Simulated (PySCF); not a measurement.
Gas-phase reaction: 2 BF₂ + BH₃ + F₂ → 3 BHF₂

Energies from PySCF (xtb for GFN2), thermal terms from the rigid-rotor harmonic-oscillator model, ideal gas at 1 bar. 'Table' is the NASA 1993 thermochemical table (part measured, part estimated). After a fit of one offset per element over all species, the range-separated, M06-2X, PBE0/def2-QZVP and CCSD(T)/def2-TZVPP enthalpies, where run, lie to one side of the table for BF₂ (+92 kJ/mol): a fault of the table's entry, another state or a shared error of the levels is possible; this was not checked at source. † marks an energy on the PBE0/def2-TZVP geometry and frequencies; other levels use their own. MP2 and CCSD(T) freeze the core. 6-31G* has spherical d functions here. Open shells (unrestricted): BF₂ (multiplicity 2); the rest are closed-shell singlets. GFN2 has no spin-polarisation term. B3LYP is the form with VWN-RPA correlation. For this reaction the table lies outside the span of B3LYP, CCSD(T), M06-2X, MP2, PBE0, r2SCAN, ωB97M-V, ωB97X-V in their largest bases here; which side is off was not settled. MP2 isn't extrapolated to the basis-set limit; its ΔH°(298 K) is -1347.8 kJ in def2-SVP and -1336.1 kJ in def2-TZVPP. CCSD(T) isn't extrapolated to the basis-set limit; its ΔH°(298 K) is -1315.9 kJ in def2-SVP and -1304.0 kJ in def2-TZVPP. The harmonic model lacks anharmonicity and excited electronic states, which grow with temperature; levels with a mode under 35 cm⁻¹ are left out. The table's entry may be an old estimate for BF₂, BH₃, BHF₂ (not checked at source).

```csv
level,"ΔH°(298 K), kJ",minus table,"ΔG°(600 K), kJ"
table,-1128.3,-,-1034.8
B3LYP/6-31G*,-1293.9,-165.6,-1202.2
B3LYP/def2-TZVP†,-1281.6,-153.3,-1190.3
CCSD(T)/def2-TZVPP†,-1304.0,-175.7,-1212.7
GFN2-xTB,-1203.7,-75.4,-1112.9
MP2/def2-TZVPP†,-1336.1,-207.8,-1244.9
PBE/def2-TZVP†,-1246.8,-118.5,-1155.6
PBE0/def2-SVP†,-1311.8,-183.5,-1220.6
LDA/def2-TZVP†,-1341.1,-212.8,-1249.8
ωB97X-V/def2-TZVP†,-1301.9,-173.6,-1210.6
```
